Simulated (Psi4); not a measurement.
# C2H5NS (SMILES [H]/N=C(/C)S) at PBE/cc-pVDZ

Aim: the energy change on altering one bond length of C2H5NS at PBE/cc-pVDZ, from 2 runs. 

Program for the calculation: Psi4 1.11.

5 further runs of the same task are left out: 5 that didn't finish.

## (1) The molecule

The species is C2H5NS (9 atoms), meant as a singlet with charge 0. As SMILES, `[H]/N=C(/C)S`. The coordinates come from a PBE0-D4/def2-TZVP relaxation. This is one conformer, not always the lowest.

Bond lengths: C1–C2 1.494 Å, C2–N3 1.262 Å, C2–S4 1.781 Å, C1–H5 1.093 Å, C1–H6 1.093 Å, C1–H7 1.089 Å, N3–H8 1.019 Å, S4–H9 1.342 Å. Some angles: C1–C2–N3 121.1°, C1–C2–S4 116.7°, N3–C2–S4 122.2°, C2–C1–H5 110.6°, C2–C1–H6 110.6°, C2–C1–H7 108.9°, C2–N3–H8 112.9°, C2–S4–H9 97.8°, H5–C1–H6 107.8°, H5–C1–H7 109.5°.

## (2) Energy and forces at PBE/cc-pVDZ

The input, job.in:

```
memory 1600 MB

molecule system {
  C
  C 1 r2
  N 2 r3 1 a3
  S 2 r4 3 a4 1 d4
  H 1 r5 2 a5 3 d5
  H 1 r6 5 a6 2 d6
  H 1 r7 5 a7 6 d7
  H 3 r8 2 a8 1 d8
  H 4 r9 2 a9 3 d9

  r2 = 1.494251
  r3 = 1.262044
  a3 = 121.07247
  r4 = 1.780596
  a4 = 122.24244
  d4 = -179.99166
  r5 = 1.092752
  a5 = 110.60105
  d5 = -120.44911
  r6 = 1.092818
  a6 = 107.76417
  d6 = 120.99201
  r7 = 1.088853
  a7 = 109.48811
  d7 = 118.99761
  r8 = 1.018853
  a8 = 112.93399
  d8 = -179.99152
  r9 = 1.341658
  a9 = 97.75371
  d9 = -179.95637
  units angstrom
  symmetry c1
  no_reorient
  no_com
}

set globals {
  puream               true
  e_convergence        1e-09
  d_convergence        1e-08
  scf_type             pk
  dft_radial_points    99
  dft_spherical_points 590
}

e, wfn = gradient("pbe/cc-pVDZ", return_wfn=True)
oeprop(wfn, "QUADRUPOLE", "WIBERG_LOWDIN_INDICES", "MAYER_INDICES")
print_variables()
```

Launch:

```bash
$ psi4 -n 1 job.in job.out
```

job.out, cut to the lines that bear on the results:

```text
[...]
  Running in c1 symmetry.
[...]
  Nuclear repulsion =  154.765714573151485
[...]
  Multiplicity = 1
[...]
  Nalpha       = 20
  Nbeta        = 20
[...]
    Number of basis functions: 85
[...]
   @RKS iter   1:  -531.34628392966783    1.33503e-01   1.11060e-02 DIIS/ADIIS
[...]
   @RKS iter  13:  -531.81508220435524   -3.37650e-11   8.23492e-09 DIIS
[...]
    Orbital Energies [Eh]
    ---------------------
    Doubly Occupied:
       1A    -88.074135     2A    -13.978519     3A     -9.969112
       4A     -9.905973     5A     -7.687861     6A     -5.711318
       7A     -5.706702     8A     -5.700149     9A     -0.839769
      10A     -0.702474    11A     -0.657668    12A     -0.501438
      13A     -0.443202    14A     -0.395339    15A     -0.393644
      16A     -0.360065    17A     -0.306836    18A     -0.297014
      19A     -0.222747    20A     -0.218138
[...]
  @RKS Final Energy:  -531.81508220435524
   => Energetics <=
    Nuclear Repulsion Energy =            154.7657145731514845
    One-Electron Energy =               -1037.0586799175011947
    Two-Electron Energy =                 395.4441435501197475
    DFT Exchange-Correlation Energy =     -44.9662604101253152
    Empirical Dispersion Energy =           0.0000000000000000
    VV10 Nonlocal Energy =                  0.0000000000000000
    Total Energy =                       -531.8150822043552353
[...]
  -Total Gradient:
     Atom            X                  Y                   Z
    ------   -----------------  -----------------  -----------------
       1        0.000030351296    -0.000359478407    -0.002269719666
       2       -0.000011936445    -0.009717508170     0.008698208251
       3       -0.000002963476     0.027637967157     0.000867461010
       4       -0.000000746010    -0.007096823064    -0.015863598246
       5       -0.008514410324    -0.005021901514     0.004358354884
       6        0.008502943038    -0.004987545293     0.004344563060
       7       -0.000012887619     0.010339462173     0.003492345950
       8        0.000001488368    -0.002545739681    -0.013595656709
       9        0.000008159590    -0.008255486052     0.009967045706
[...]
 Multipole Moments:
 ------------------------------------------------------------------------------------
     Multipole            Electronic (a.u.)      Nuclear  (a.u.)        Total (a.u.)
 ------------------------------------------------------------------------------------
 L = 1.  Multiply by 2.5417464519 to convert [e a0] to [Debye]
 Dipole X            :          0.0011192           -0.0016026           -0.0004834
 Dipole Y            :          1.5255225           -0.9602846            0.5652379
 Dipole Z            :          4.3124722           -4.7493867           -0.4369145
 Magnitude           :                                                    0.7144148
 L = 2.  Multiply by 1.3450342976 to convert [e a0^2] to [Debye ang]
 Quadrupole XX       :        -30.2689131            5.5655911          -24.7033220
 Quadrupole XY       :         -0.0105839            0.0093750           -0.0012089
[...]
```

Run time: 57 s. Hardware: 1 thread of AMD EPYC 7R43 (Zen 3), shared host; peak memory 0.99 GiB.

## (3) The distorted shape, same level

The input, job.json:

```json
{
 "schema_name": "qcschema_input",
 "schema_version": 1,
 "molecule": {
  "schema_name": "qcschema_molecule",
  "schema_version": 2,
  "symbols": ["C", "C", "N", "S", "H", "H", "H", "H", "H"],
  "geometry": [2.24604154, 1.62044015, -1.78967269, 1.14338635, -0.92313121, -1.25317944, 1.92818961, -2.8689822, -2.38701511, -2.5350676, -1.11701711, 2.19737354, 3.05767891, 2.43680184, -0.07531314, 0.7890627, 2.91376871, -2.47469841, 3.71435874, 1.4227748, -3.21754974, 1.01488497, -4.47411557, -1.84258502, -2.6082, 1.35436671, 2.7586222],
  "molecular_charge": 0,
  "molecular_multiplicity": 1,
  "fix_symmetry": "c1",
  "fix_com": true,
  "fix_orientation": true
 },
 "driver": "gradient",
 "model": {
  "method": "pbe",
  "basis": "cc-pVDZ"
 },
 "keywords": {
  "reference": "rks",
  "puream": true,
  "e_convergence": 1e-09,
  "d_convergence": 1e-08,
  "scf_type": "pk",
  "dft_radial_points": 99,
  "dft_spherical_points": 590,
  "scf_properties": ["LOWDIN_CHARGES", "DIPOLE", "MAYER_INDICES"]
 }
}
```

Launch:

```bash
$ psi4 --qcschema job.json -n 1 --memory 1600MB
```

stdout, cut to the lines that bear on the results:

```text
[...]
  Running in c1 symmetry.
[...]
  Nuclear repulsion =  132.842180188624212
[...]
  Multiplicity = 1
[...]
  Nalpha       = 20
  Nbeta        = 20
[...]
    Number of basis functions: 85
[...]
   @RKS iter   1:  -531.36881971514038   -3.07132e-01   1.00180e-02 ADIIS/DIIS
[...]
   @RKS iter  14:  -531.75266670547489   -2.95586e-12   6.11679e-09 DIIS
[...]
  @RKS Final Energy:  -531.75266670547489
   => Energetics <=
    Nuclear Repulsion Energy =            132.8421801886242122
    One-Electron Energy =                -993.3623376017837927
    Two-Electron Energy =                 373.5556977915456400
    DFT Exchange-Correlation Energy =     -44.7882070838609820
    Empirical Dispersion Energy =           0.0000000000000000
    VV10 Nonlocal Energy =                  0.0000000000000000
    Total Energy =                       -531.7526667054748941
[...]
 Multipole Moments:
 ------------------------------------------------------------------------------------
     Multipole            Electronic (a.u.)      Nuclear  (a.u.)        Total (a.u.)
 ------------------------------------------------------------------------------------
 L = 1.  Multiply by 2.5417464519 to convert [e a0] to [Debye]
 Dipole X            :          1.4835909           -0.7594017            0.7241892
 Dipole Y            :         30.6308260          -30.1176990            0.5131270
 Dipole Z            :          4.0748782           -4.6597660           -0.5848879
 Magnitude           :                                                    1.0629408
[...]
  -Total Gradient:
     Atom            X                  Y                   Z
    ------   -----------------  -----------------  -----------------
       1        0.014536950490    -0.001416489013    -0.014028903717
       2       -0.004158033822     0.011119668126     0.006155847589
       3        0.019936619970    -0.017450734034    -0.022400622311
       4       -0.028602691522     0.013716128922     0.029862160929
       5       -0.002618300961    -0.004299290610    -0.008984370212
       6        0.007735711837    -0.006459046473     0.001967145934
       7       -0.007900428723     0.003581562872     0.008181202642
       8        0.003091113965     0.015866069001     0.000246752876
       9       -0.002021871222    -0.014655523719    -0.000997852640
[...]
```

Wall time 55 s (1 thread of AMD EPYC 7R43 (Zen 3), shared host); peak memory 0.96 GiB.

## (4) Results

Level: PBE/cc-pVDZ.

| quantity | value |
| --- | --- |
| first shape: total energy | -531.81508 Eh |
| first shape: dipole moment | 1.82 D |
| first shape: HOMO energy | -5.94 eV |
| first shape: LUMO energy | -0.81 eV |
| first shape: HOMO–LUMO gap | 5.13 eV |
| first shape: largest force on an atom | 1.422 eV/Å |
| distorted shape: total energy | -531.75267 Eh |
| distorted shape: dipole moment | 2.70 D |
| distorted shape: HOMO energy | -5.06 eV |
| distorted shape: LUMO energy | -3.43 eV |
| distorted shape: HOMO–LUMO gap | 1.64 eV |
| distorted shape: largest force on an atom | 2.240 eV/Å |
| energy change with the C2–S4 bond stretched from 1.781 to 2.671 Å | 1.698 eV |

What this shows: One bond (distorted shape) is far stretched, which a spin-restricted single reference describes badly; a broken-symmetry solution may lie lower. With the C2–S4 bond stretched from 1.781 to 2.671 Å the energy rises by 1.70 eV (164 kJ/mol). The first shape isn't relaxed at this level, so the change isn't measured from a minimum. A restricted reference can't describe the breaking bond well at this length. The largest force (first shape) is 1.42 eV/Å: the shape isn't a stationary point for this species at this level.
